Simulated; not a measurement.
`C/C=C/C(F)F` + H₂ → `C/C=C/CF` + H–F at 500 K and 1 bar (hydrogenolysis of a C–F bond).

Program: an electronic-structure code. Geometries: PBE0-D4/def2-TZVP. ΔE: electronic, gas phase. CCSD(T)/CBS adds triple-zeta CCSD(T) − MP2 to the extrapolated MP2 energy (def2 sets, frozen cores). This one scheme is used for every species. Double bonds are as drawn, so ΔE can hold a change between cis and trans. Each species was taken in one conformer, which may not be the lowest.

| species | CCSD(T)/CBS energy (Eh) | H − E (kJ/mol) | S (J/(mol·K)) |
| --- | --- | --- | --- |
| `C/C=C/C(F)F` | -355.38421 | 291.2 | 399.3 |
| H₂ | -1.17544 | 41.0 | 145.5 |
| `C/C=C/CF` | -256.18910 | 307.0 | 375.4 |
| H–F | -100.39570 | 39.4 | 188.7 |

H − E and S are ideal-gas, rigid-rotor, harmonic terms from PBE0-D4/def2-TZVP, for one conformer and one mirror image of each species. For small species the MP2-based limit differs from directly extrapolated CCSD(T) by up to some mEh (0.8 for H₂); such offsets cancel only in part. 1 Eh = 2625.50 kJ/mol, R = 8.31446 J/(mol·K).

Q: By hand: ΔE, ΔH, ΔS and ΔG.

A: ΔE = (-256.18910) + (-100.39570) − (-355.38421) − (-1.17544) = -0.02515 Eh = -66.0 kJ/mol. Δ(H − E) = 307.0 + 39.4 − 291.2 − 41.0 = 14.2, so ΔH = -51.8 kJ/mol. ΔS = 375.4 + 188.7 − 399.3 − 145.5 = 19.3 J/(mol·K). ΔG = -51.8 − 500 × (19.3)/1000 = -61.4 kJ/mol.

Q: By hand: the equilibrium constant, and the temperature at which ΔG would vanish if ΔH and ΔS stayed fixed.

A: log₁₀ K = −ΔG/(RT ln 10) = 6.4. ΔH and −TΔS have one sign here, so there is no such temperature.

ΔH outweighs TΔS. A doubt of 5 kJ/mol in ΔE shifts log₁₀ K by 0.5 here. Other conformers and mirror images would add mixing entropy, several J/(mol·K) or more a flexible species. These are equilibria of isolated gas molecules and say nothing of rates. Largest T1 diagnostic: 0.011 (customary marks: 0.02 for closed shells, 0.045 for open ones).

Wall-clock times of runs on species here (2 to 12 atoms): PBE0-D4/def2-TZVP relaxation (4 runs), 0.15 to 30 s each; PBE0-D4/def2-TZVP vibrational analysis (4 runs), 0.15 s to 2.9 min each. They ran on 2 to 4 threads of Arm Neoverse V1 (where recorded). Some hosts were shared, so the times are rough. The program was a development build.
